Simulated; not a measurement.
System: rock-salt SrSe. Method: r²SCAN0 (PAW).

Numerical settings: plane-wave cutoff 520 eV, 8×8×8 k mesh, Fermi–Dirac smearing 0.01 eV, scalar-relativistic PAW data made under PBE.

Computed at the level's own relaxed cell.

### Question
What does this level give for the smallest direct gap on the k points sampled, pressure derivative B′ of the bulk modulus, band gap and Γ–Γ gap?

### Answer

* **smallest direct gap on the k points sampled**: 4.69 eV
* **pressure derivative B′ of the bulk modulus**: 4.3
* **band gap**: 4.03 eV (on the SCF k mesh)
* **Γ–Γ gap**: 4.97 eV

Spin–orbit coupling is not included.

The computed numbers hold no vibrational or temperature effects.

The program is a first-principles code.
